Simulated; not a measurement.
Results of PBE (PAW) for GaS (P6₃/mmc, No. 194).

Rigid layers of the crystal as relaxed at this level are moved apart or together:

| run | k mesh | layer repeat (Å) | energy against free layers (meV/Å²) | gap on the mesh (eV) |
|---|---|---|---|---|
| 1 | 12×12×4 | 7.445 | 9.75 | 1.180 |
| 2 | 12×12×4 | 7.595 | 6.04 | 1.300 |
| 3 | 12×12×4 | 7.745 | 3.58 | 1.419 |
| 4 | 12×12×2 | 7.945 | 1.59 | 1.568 |
| 5 | 12×12×2 | 8.245 | 0.14 | 1.761 |
| 6 | 12×12×2 | 8.745 | -0.50 | 1.979 |
| 7 | 12×12×2 | 9.745 | -0.30 | 2.199 |
| 8 | 12×12×2 | 11.745 | -0.02 | 2.333 |

The lowest energy of these points lies at a layer repeat of 8.75 Å.

Spin–orbit coupling is not included.

The program is a quantum-chemistry and plane-wave code.
